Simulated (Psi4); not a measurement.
**HF/def2-TZVPPD run of SiHF (SMILES F[SiH])**

Aim: the vertical electron affinity of SiHF at HF/def2-TZVPPD, from 2 runs. 

The results are computed with Psi4 1.11.

## (1) The system as given

The species is SiHF (3 atoms), meant as a singlet with charge 0. As SMILES, `F[SiH]`. The coordinates come from a PBE0-D4/def2-TZVP relaxation.

Bond lengths: F1–Si2 1.612 Å, Si2–H3 1.541 Å. Angles: F1–Si2–H3 96.3°.

## (2) Energy and gradient at HF/def2-TZVPPD

File calc.dat:

```
memory 2.2 GB

molecule molecule1 {
  F
  Si 1 r2
  H 2 r3 1 a3

  r2 = 1.612168
  r3 = 1.540551
  a3 = 96.30929
  symmetry c1
  no_reorient
  no_com
}

set {
  basis         def2-TZVPPD
  puream        true
  e_convergence 1e-09
  d_convergence 1e-08
  scf_type      pk
}

E = gradient("scf")
print_variables()
```

Command:

```console
$ psi4 -n 1 calc.dat calc.out
```

calc.out:

```text
[...]
  Running in c1 symmetry.
[...]
  Nuclear repulsion =   48.194571950340311
[...]
  Multiplicity = 1
[...]
  Nalpha       = 12
  Nbeta        = 12
[...]
    Number of basis functions: 105
[...]
   @RHF iter   1:  -388.97341902472158   -7.39354e-01   3.15452e-03 ADIIS/DIIS
[...]
   @RHF iter  10:  -389.01027409239271   -9.15179e-12   5.77322e-09 DIIS
[...]
    Orbital Energies [Eh]
    ---------------------
    Doubly Occupied:
       1A    -68.835642     2A    -26.292427     3A     -6.178436
       4A     -4.280982     5A     -4.280879     6A     -4.279088
       7A     -1.589666     8A     -0.760904     9A     -0.675330
      10A     -0.659814    11A     -0.566024    12A     -0.352218
[...]
  @RHF Final Energy:  -389.01027409239271
   => Energetics <=
    Nuclear Repulsion Energy =             48.1945719503403112
    One-Electron Energy =                -636.9068731611224621
    Two-Electron Energy =                 199.7020271183894238
    Total Energy =                       -389.0102740923927058
[...]
 Multipole Moments:
 ------------------------------------------------------------------------------------
     Multipole            Electronic (a.u.)      Nuclear  (a.u.)        Total (a.u.)
 ------------------------------------------------------------------------------------
 L = 1.  Multiply by 2.5417464519 to convert [e a0] to [Debye]
 Dipole X            :         -1.3109577            1.4349602            0.1240025
 Dipole Y            :          1.2738372           -1.6896620           -0.4158248
 Dipole Z            :         -0.0000000            0.0000000           -0.0000000
 Magnitude           :                                                    0.4339204
[...]
  -Total Gradient:
     Atom            X                  Y                   Z
    ------   -----------------  -----------------  -----------------
       1        0.000710554449     0.015212203603     0.000000000814
       2       -0.007581725122    -0.015200670622    -0.000000002726
       3        0.006871170673    -0.000011532981     0.000000001912
[...]
```

Wall time 7.8 s (1 thread of Intel Xeon 6975P-C (Granite Rapids), shared host); peak memory 0.43 GiB.

## (3) The doublet anion

File job.json:

```json
{
 "schema_name": "qcschema_input",
 "schema_version": 1,
 "molecule": {
  "schema_name": "qcschema_molecule",
  "schema_version": 2,
  "symbols": ["F", "Si", "H"],
  "geometry": [-2.06017942, 0.04610932, -1.13818204, 0.35300084, 1.18939362, 0.3284344, 1.68639159, -1.35795719, 0.78480326],
  "molecular_charge": -1,
  "molecular_multiplicity": 2,
  "fix_symmetry": "c1",
  "fix_com": true,
  "fix_orientation": true
 },
 "driver": "gradient",
 "model": {
  "method": "hf",
  "basis": "def2-TZVPPD"
 },
 "keywords": {
  "reference": "uhf",
  "puream": true,
  "e_convergence": 1e-09,
  "d_convergence": 1e-08,
  "scf_type": "pk",
  "maxiter": 100
 }
}
```

Command:

```console
$ psi4 --qcschema job.json -n 1 --memory 2200MB
```

stdout:

```text
[...]
  Running in c1 symmetry.
[...]
  Nuclear repulsion =   48.194575458699973
[...]
  Multiplicity = 2
[...]
  Nalpha       = 13
  Nbeta        = 12
[...]
    Number of basis functions: 105
[...]
   @UHF iter   1:  -388.95341076295114   -7.19344e-01   3.56937e-03 DIIS/ADIIS
[...]
   @UHF iter  14:  -389.01627758133895   -2.33058e-11   9.54453e-09 DIIS
[...]
   @S^2 Observed:                7.869949448E-01
[...]
    Orbital Energies [Eh]
    ---------------------
    Alpha Occupied:
       1A    -68.549976     2A    -26.055266     3A     -5.894983
       4A     -4.005902     5A     -3.998633     6A     -3.996218
       7A     -1.361231     8A     -0.532002     9A     -0.450459
      10A     -0.444827    11A     -0.336045    12A     -0.116451
      13A     -0.032446
    Alpha Virtual:
      14A      0.221232    15A      0.259132    16A      0.292118
      17A      0.302507    18A      0.314064    19A      0.316834
      20A      0.323668    21A      0.333804    22A      0.345888
      23A      0.395235    24A      0.417891    25A      0.459661
[...]
  @UHF Final Energy:  -389.01627758133895
   => Energetics <=
    Nuclear Repulsion Energy =             48.1945754586999726
    One-Electron Energy =                -643.0455782604433352
    Two-Electron Energy =                 205.8347252204043798
    Total Energy =                       -389.0162775813389544
  UHF NO Occupations:
  HONO-2 :   11  A 1.9996980
  HONO-1 :   12  A 1.9818544
[...]
 Multipole Moments:
 ------------------------------------------------------------------------------------
     Multipole            Electronic (a.u.)      Nuclear  (a.u.)        Total (a.u.)
 ------------------------------------------------------------------------------------
 L = 1.  Multiply by 2.5417464519 to convert [e a0] to [Debye]
 Dipole X            :         11.6859654          -11.9132114           -0.2272460
 Dipole Y            :        -16.8815815           15.7085374           -1.1730441
 Dipole Z            :          4.6039332           -4.8607535           -0.2568203
 Magnitude           :                                                    1.2221415
[...]
  -Total Gradient:
     Atom            X                  Y                   Z
    ------   -----------------  -----------------  -----------------
       1        0.024163396984     0.009621707912     0.014482021519
       2       -0.021338158171    -0.011714149886    -0.013147025846
       3       -0.002825238813     0.002092441975    -0.001334995673
[...]
```

The result, in JSON:

```text
{
 "driver": "gradient",
 "model": {
  "method": "hf",
  "basis": "def2-TZVPPD"
 },
 "success": true,
 "return_result": [0.024163396984387686, 0.009621707912172234, 0.014482021519067273, -0.02133815817119679, -0.011714149886275504, -0.01314702584607147, -0.002825238813297104, 0.002092441974931941, -0.0013349956734901788],
 "properties": {
  "calcinfo_nbasis": 105,
  "calcinfo_nmo": 105,
  "calcinfo_nalpha": 13,
  "calcinfo_nbeta": 12,
  "calcinfo_natom": 3,
  "nuclear_repulsion_energy": 48.19457545869997,
  "return_energy": -389.01627758133895,
  "return_gradient": [0.024163396984387686, 0.009621707912172234, 0.014482021519067273, -0.02133815817119679, -0.011714149886275504, -0.01314702584607147, -0.002825238813297104, 0.002092441974931941, -0.0013349956734901788],
  "scf_one_electron_energy": -643.0455782604433,
  "scf_two_electron_energy": 205.83472522040438,
  "scf_dipole_moment": [-0.2272460087173105, -1.1730441216377478, -0.256820305805884],
  "scf_total_energy": -389.01627758133895,
  "scf_total_gradient": [0.024163396984387686, 0.009621707912172234, 0.014482021519067273, -0.02133815817119679, -0.011714149886275504, -0.01314702584607147, -0.002825238813297104, 0.002092441974931941, -0.0013349956734901788],
  "scf_iterations": 14
 }
}
```

It took 8.7 s on 1 thread of Intel Xeon 6975P-C (Granite Rapids), shared host; peak memory 0.43 GiB.

## (4) What came out

Level: HF/def2-TZVPPD.

| quantity | value |
| --- | --- |
| singlet SiHF: total energy | -389.01027 Eh |
| singlet SiHF: dipole moment | 1.10 D |
| singlet SiHF: HOMO energy | -9.58 eV |
| singlet SiHF: LUMO energy | 0.45 eV |
| singlet SiHF: HOMO–LUMO gap | 10.03 eV |
| singlet SiHF: largest force on an atom | 0.873 eV/Å |
| doublet anion: total energy | -389.01628 Eh |
| doublet anion: HOMO energy (highest over α and β) | -0.88 eV |
| doublet anion: LUMO energy (lowest over α and β) | 6.02 eV |
| doublet anion: ⟨S²⟩ | 0.787 |
| doublet anion: largest force on an atom | 1.531 eV/Å |
| vertical electron affinity (to the doublet anion) | 0.163 eV |

In words: At fixed nuclei the extra electron is bound by 0.16 eV (3.8 kcal/mol). The largest force (singlet SiHF) is 0.87 eV/Å: the shape isn't a stationary point for this species at this level.
